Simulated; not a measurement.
The first iterations of a band of C$_{4}$H$_{7}$N (12 atoms, charge 0, multiplicity 1).

These are results of RKS B3LYP/6-31G, not measurements.

```yaml
movable_images: 5
climbing_image: yes
spring: 5.0 eV/Å²
optimiser: quadratic models (default)
start_path: through a guess of the saddle point
force_threshold: 0.03 eV/Å
iteration_limit: 60
end_points: relaxed
```

Image 0:

```xyz
12
Properties=species:S:1:pos:R:3
C -1.577 1.961 1.339
C -0.727 1.144 1.051
C 0.282 0.151 0.680
C 0.018 -0.490 -0.706
N 1.060 -1.462 -1.020
H -2.320 2.677 1.598
H 0.329 -0.657 1.420
H 1.279 0.616 0.669
H -0.090 0.317 -1.453
H -0.942 -1.017 -0.671
H 0.792 -2.216 -1.637
H 1.971 -1.079 -1.237
```

Image 6:

```xyz
12
Properties=species:S:1:pos:R:3
C -1.482 2.209 1.357
C -0.794 1.257 1.050
C 0.048 0.123 0.663
C -0.362 -0.445 -0.700
N 0.803 -1.404 -1.093
H -2.094 3.037 1.622
H -0.030 -0.653 1.446
H 1.123 0.458 0.709
H -0.310 0.354 -1.457
H 0.736 -2.228 -0.493
H 0.634 -1.704 -2.054
H 1.804 -1.057 -1.016
```

| iteration | highest image above the first end (eV) | largest band force component (eV/Å) |
| --- | --- | --- |
| 1 | 4.611 | 9.264 |
| 2 | 3.984 | 3.235 |
| 3 | 3.870 | 0.929 |
| 4 | 3.753 | 0.979 |
| 5 | 3.705 | 0.574 |
| 6 | 3.668 | 0.456 |
| 7 | 3.718 | 0.880 |

Problem. Does the band converge within its limit, and where does its top end?

Solution. The run converged. It ended after 21 iterations with the highest image 3.705 eV above the first end. The profile has 2 maxima (images 1, 4) with wells between them (image 2): this band takes more than one step, which may be the mechanism or a detour left from its start path. Neighbouring images differ by up to 3.6 eV, so the band resolves the path poorly. A vibrational analysis at the climbing image gives one clearly imaginary mode, 1171i cm⁻¹: a first-order saddle point. The orbitals stay closed-shell, which can raise the energy where a bond breaks towards radicals; this wasn't checked here. Limits of this set-up: no polarisation functions.

The run took 5.4 min on 1 thread of Arm Neoverse V1 (shared host), peak memory 0.13 GiB.
